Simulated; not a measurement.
The input, for the program:

```yaml
crystal:
  periodic: [false, false, false]
  atoms:
    - {symbol: Si, position_ang: [0.000000, 0.000000, 2.785667]}
    - {symbol: Al, position_ang: [0.000000, 0.000000, -0.335477]}
    - {symbol: H, position_ang: [0.000000, 0.000000, -2.450190]}
basis:
  gaussian: {orbitals: "6-31G*"}
magnetization: {spin_polarized: true, initial_magnetization: 0}
hamiltonian: {pseudopotentials: {relativity: scalar}}
correlation: {method: ccsdt_q_b, electrons: outside_noble_gas, diis_vectors: 4}
accuracy: high
output: {forces: true}
```

```sh
$ dft run in.yaml --threads 1 --pin off --events-out ev --progress --plain --max-ram 2393MiB
```

The program prints:

```
680 factors; integrals over basis functions are off by at most 3.5e-9 eV
mean field evaluation 1: about -14479.7660 eV, gradient 5.1e0 eV
mean field evaluation 2: about -14479.7749 eV, gradient 5.1e0 eV
mean field evaluation 4: about -14480.3065 eV, gradient 6.1e-1 eV
mean field evaluation 8: about -14480.3229 eV, gradient 9.0e-3 eV
mean field evaluation 16: about -14480.5104 eV, gradient 1.2e0 eV
mean field evaluation 32: about -14480.8937 eV, gradient 2.1e-1 eV
mean field evaluation 64: about -14480.3229 eV, gradient 3.2e-2 eV
mean field evaluation 96: about -14480.7588 eV, gradient 2.5e-5 eV
mean field evaluation 128: about -14478.6224 eV, gradient 8.7e0 eV
mean field evaluation 160: about -14481.4523 eV, gradient 4.6e-5 eV
...
cycle  60  -4.06133507 eV  change    3.7e-9 eV  update   3.6e-9
cycle  61  -4.06133507 eV  change    1.2e-9 eV  update   3.0e-9
cycle  62  -4.06133507 eV  change   6.8e-10 eV  update   2.5e-9
cycle  63  -4.06133507 eV  change   -1.3e-9 eV  update   2.2e-9
cycle  64  -4.06133507 eV  change   -4.0e-9 eV  update   2.1e-9
cycle  65  -4.06133508 eV  change   -5.3e-9 eV  update   1.8e-9
cycle  66  -4.06133508 eV  change   -3.5e-9 eV  update   1.4e-9
cycle  67  -4.06133508 eV  change   -2.6e-9 eV  update   1.1e-9
cycle  68  -4.06133509 eV  change   -1.3e-9 eV  update  7.9e-10
cycle  69  -4.06133508 eV  change   2.1e-10 eV  update  5.3e-10
perturbative correction -0.06045849 eV, -0.0022218084 hartree
WARN: the results are in doubt because among natural orbitals full CI differs from the method by +0.937 eV
the calculation of the forces begins
Total energy: -14485.57408357 eV, -532.3350288965 hartree
Relativity: scalar
Atom 0 at     0.000000     0.000000     2.785667 Å, force     0.000000     0.000000    -1.135071 eV/Å
Atom 1 at     0.000000     0.000000    -0.335477 Å, force    -0.000000    -0.000000    -0.725573 eV/Å
Atom 2 at     0.000000     0.000000    -2.450190 Å, force    -0.000000     0.000000     1.860644 eV/Å
Dipole moment:    -0.000000     0.000000    -0.162063 e Å
In doubt: among natural orbitals full CI differs from the method by +0.937 eV
```

Forces (eV/Å):
```
Si   0.000  0.000 -1.135
Al   0.000  0.000 -0.726
H    0.000  0.000  1.861
```

Ran on 1 thread of Arm Neoverse V2, shared host: 87 s wall, 0.9 GiB peak host memory.
